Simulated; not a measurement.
Structure relaxation of Li3Pt

These are results of an electronic-structure code, DFT PBE, scalar-relativistic, plane waves, PAW, not measurements. Cutoff 420 eV, Γ-centred k mesh, Gaussian smearing, no spin polarisation in the final step.

The start puts Li3Pt on the sites of a reported YCd3 cell (Cmcm, No. 63), with Pt in place of Y, Li in place of Cd, at a guessed volume.

```xyz
8
Lattice="2.9533 -4.5548 0.0000 2.9533 4.5548 0.0000 0.0000 0.0000 4.0559" Properties=species:S:1:pos:R:3 pbc="T T T"
Li    2.9533    2.9597    1.0140
Li    2.9533   -2.9597    3.0419
Li    1.2575    0.8654    1.0140
Li    4.6490   -0.8654    3.0419
Li    1.2575   -0.8654    3.0419
Li    4.6490    0.8654    1.0140
Pt    2.9533   -1.2034    1.0140
Pt    2.9533    1.2034    3.0419
```

Cell and atoms relax at zero pressure; the relaxation can't lower the symmetry of the start. After a coarse first stage the cell is made exact in the group found at 0.06 Å.

Formation energies are uncorrected and refer to the elements' standard structures at the same level.

(1) Describe the relaxed structure.

(2) What are its volume, energy, density and gap?

## Answers

(1) It ends in P6_3/mmc (No. 194). The result has the Ni3Sn (D0_19) structure. Conventional cell: a = 5.450 Å, c = 4.452 Å. Around Li lie 2 Li at 2.56 Å, 4 Pt at 2.67–2.73 Å and 6 Li at 2.78–2.89 Å; Pt is coordinated by 12 Li at 2.67–2.73 Å.

```xyz
8
Lattice="5.4496 0.0000 0.0000 -2.7248 4.7195 0.0000 0.0000 0.0000 4.4523" Properties=species:S:1:pos:R:3 pbc="T T T"
Li    2.7248    3.0492    3.3393
Li    0.0000    1.6703    1.1131
Li    1.4466    0.8352    3.3393
Li    1.2782    3.8843    1.1131
Li   -1.2782    3.8843    1.1131
Li    4.0030    0.8352    3.3393
Pt    0.0000    3.1463    3.3393
Pt    2.7248    1.5732    1.1131
```

(2) The volume per atom is 14.31 Å³, the density is 6.26 g/cm³ and the energy over the elements is -0.40 eV/atom. The gap on the 12×12×8 mesh is 0 eV (a metal).

The final run used a 12×12×8 mesh on its 8-atom cell and 0.10 eV smearing. The k mesh leaves about 4 meV/atom of noise in metals. Spin–orbit coupling is left out. A structure relaxed within its symmetry needn't be a true minimum. The steps took about 2.4 core-minutes in all.